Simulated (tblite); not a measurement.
C4H7FO.
Z-matrix (Å and degrees, GFN2-xTB geometry), rows numbered from 1:
```
F 
C   1  1.3796
C   2  1.5319  1  110.80
C   3  1.5335  2  102.39  1   104.22
O   4  1.4116  3  104.87  2    32.78
C   5  1.4078  4  106.73  3   -40.70
H   2  1.0933  1  105.64  3  -123.21
H   3  1.0887  2  110.19  1  -138.01
H   3  1.0874  2  111.05  1   -16.52
H   4  1.0892  3  113.90  2   150.37
H   4  1.0995  3  110.31  2   -85.96
H   6  1.0996  2  108.24  1    -8.57
H   6  1.0900  2  113.53  1   113.06
```

All values are computed: GFN2-xTB (tblite) harmonic vibrations without scaling, gas phase. Against measured fundamentals such values can be off by several per cent, at times by over 20. One conformer, not necessarily the lowest.

Harmonic wavenumbers (cm⁻¹): 67.0, 247.4, 392.7, 415.8, 634.2, 658.4, 835.4, 893.7, 962.3, 971.5, 1007.0, 1023.3, 1076.4, 1100.1, 1110.6, 1165.3, 1174.6, 1213.0, 1240.3, 1277.7, 1281.4, 1307.4, 1324.7, 1451.1, 1462.8, 1474.3, 2877.3, 2886.2, 2954.3, 2999.9, 3008.4, 3019.0, 3037.1.

A = 6344, B = 3317, C = 2560 MHz; mass 90.048 u (most abundant isotopes); point group C1, symmetry number 1.

**Question.** What is the zero-point energy?

**Answer.** ½Σν̃ = 23275 cm⁻¹ = 278.43 kJ/mol.

**Question.** Entropy at 200 K, 1 bar (ideal gas, RRHO, classical rotation)?

**Answer.** Translation 156.68, rotation 104.61, vibration 24.29: S = 285.6 J/(mol K).

**Question.** And Cp and H(200 K) − H(0)?

**Answer.** Cp = 63.97 J/(mol K), of which vibrations give 30.72 (their classical limit is 33 R = 274.4); H(200 K) − H(0) = 9.37 kJ/mol without the zero-point energy, 2.72 from vibrations.

**Question.** How do the functions run with temperature in this model?

**Answer.** 
```json
{"T (K)": "100", "S (J/(mol K))": "248.6", "Cp (J/(mol K))": "46.0", "H − H(0) (kJ/mol)": "3.94", "G − H(0) (kJ/mol)": "-20.93", "ln q(vib)": "0.52"}
{"T (K)": "300", "S (J/(mol K))": "316.4", "Cp (J/(mol K))": "91.2", "H − H(0) (kJ/mol)": "17.06", "G − H(0) (kJ/mol)": "-77.86", "ln q(vib)": "2.17"}
{"T (K)": "500", "S (J/(mol K))": "377.0", "Cp (J/(mol K))": "148.9", "H − H(0) (kJ/mol)": "41.29", "G − H(0) (kJ/mol)": "-147.22", "ln q(vib)": "4.32"}
{"T (K)": "800", "S (J/(mol K))": "460.4", "Cp (J/(mol K))": "205.0", "H − H(0) (kJ/mol)": "95.20", "G − H(0) (kJ/mol)": "-273.16", "ln q(vib)": "8.10"}
{"T (K)": "1000", "S (J/(mol K))": "508.9", "Cp (J/(mol K))": "228.5", "H − H(0) (kJ/mol)": "138.69", "G − H(0) (kJ/mol)": "-370.18", "ln q(vib)": "10.66"}
```

q(vib) and H(0) count from the zero-point level.

**Question.** What must be added to the electronic energy to get the Gibbs energy at 200 K and 1 bar?

**Answer.** ZPE + [H(200 K) − H(0)] − T·S = 278.43 + 9.37 − 57.12 = 230.68 kJ/mol.

**Question.** Which modes carry the vibrational entropy at 200 K?

**Answer.** 67.0 cm⁻¹: 14.46; 247.4 cm⁻¹: 4.54; 392.7 cm⁻¹: 1.99; 415.8 cm⁻¹: 1.74; 634.2 cm⁻¹: 0.49; 658.4 cm⁻¹: 0.42 J/(mol K); the other 27 give 0.64 together.

Hindered rotation and anharmonicity are outside this model. Other conformers, if any are populated, would add a mixing term that is left out. The structure is chiral; the term R ln 2 for an equal mix with its mirror image is left out.
